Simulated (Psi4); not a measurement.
H2Si, singlet, at a GFN2-xTB geometry of the parent state.

Psi4 was given this input:
```
memory 2 GB

molecule mol {
0 1
Si   -0.006391   -0.001951    0.085235
H     0.045667    1.283842   -0.567511
H     0.043812   -1.256535   -0.625785
}

set {
  basis def2-tzvp
  reference rks
}

energy('blyp')
print_variables()
```

Q: What does this run give for the dipole moment, nuclear repulsion energy, total energy, number of basis functions?

A: 
```yaml
dipole_moment: 1.08 D
nuclear_repulsion_energy: 10.4769 Eh
total_energy: -290.587672 Ha
number_of_basis_functions: 49
```
